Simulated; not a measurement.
The input, for the program:

```yaml
crystal:
  periodic: [false, false, false]
  atoms:
    - {symbol: Sn, position_ang: [0.000000, 0.000000, 0.058533]}
    - {symbol: H, position_ang: [0.000000, 0.000000, -1.772467]}
    - {symbol: H, position_ang: [0.000000, 0.000000, 1.713933]}
basis:
  gaussian: {orbitals: def2-TZVPP}
total_charge: 1
magnetization: {spin_polarized: false, initial_magnetization: 1}
correlation: {method: sc_nevpt2, electrons: outside_noble_gas, active_space: {window: {electrons: 3, orbitals: 3}}}
```

```sh
$ dft run in.yaml --threads 2 --pin off --events-out ev --progress --plain --max-ram 24576MiB --backend cuda --devices 0, --max-vram 18GiB
```

Log:

```
627 factors; integrals over basis functions are off by at most 8.7e-4 eV
mean field evaluation 1: about -5826.8917 eV, gradient 7.5e0 eV
mean field evaluation 2: about -5826.8923 eV, gradient 7.5e0 eV
mean field evaluation 4: about -5827.1947 eV, gradient 6.7e-1 eV
mean field evaluation 8: about -5827.1960 eV, gradient 1.1e-4 eV
mean field evaluation 16: about -5827.1960 eV, gradient 1.2e-6 eV
mean field evaluation 32: about -5826.6714 eV, gradient 1.1e1 eV
mean field evaluation 64: about -5827.1982 eV, gradient 2.4e-1 eV
mean field -5827.19596175 eV, -214.1455017790 hartree, gradient 1.3e-6 eV, S^2 0.750000; 8 other end points of the search recorded, 0 dependent functions left out
reference -5827.19596175 eV, -214.1455017790 hartree; 12, 11 occupied and 66, 67 virtual orbitals, 627 factors
state -5827.85314954 eV, -214.1696529847 hartree
state -5827.85314954 eV, -214.1696529847 hartree; corrected -5829.34813888 eV, -214.2245928299 hartree
Total energy: -5829.34813888 eV, -214.2245928299 hartree
```

Natural occupations: 1.9324 1.0000 0.0676.

For the same geometry and basis full CI lies 541.2 meV lower.

Ran on 2 threads of AMD EPYC 7R13 with a shared H100 80 GB, shared host: 8.5 s wall, 0.78 GiB peak host memory.
